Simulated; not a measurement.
Reactions of C₆H₁₂ (`CC1CCCC1`).

Program: an electronic-structure code. Geometries: PBE0-D4/def2-TZVP. ΔE: electronic, gas phase. CBS: MP2 limit from def2 TZ/QZ plus the TZ coupled-cluster correction, frozen cores. Each species was taken in one conformer, which may not be the lowest.

Q: Order these by ΔE at CCSD(T)/CBS, lowest first. (Estimate.)
A. `CC1CCCC1` + `CCN` → `CCNC` + `C1CCCC1`
B. `CC1CCCC1` → `C1CCCCC1`
C. `CC1CCCC1` → `C=CC(C)(C)C`

A: B (+5.9 kJ/mol), A (+35.0 kJ/mol), C (+55.3 kJ/mol).

Largest T1 diagnostic: 0.009, for `C=CC(C)(C)C`.

Wall-clock times of runs on species here: PBE0-D4/def2-TZVP vibrational analysis (3 runs), 47 s to 3.6 min each. They ran on 2 to 4 threads of Arm Neoverse V1 (where recorded). Some shared hosts; development build.
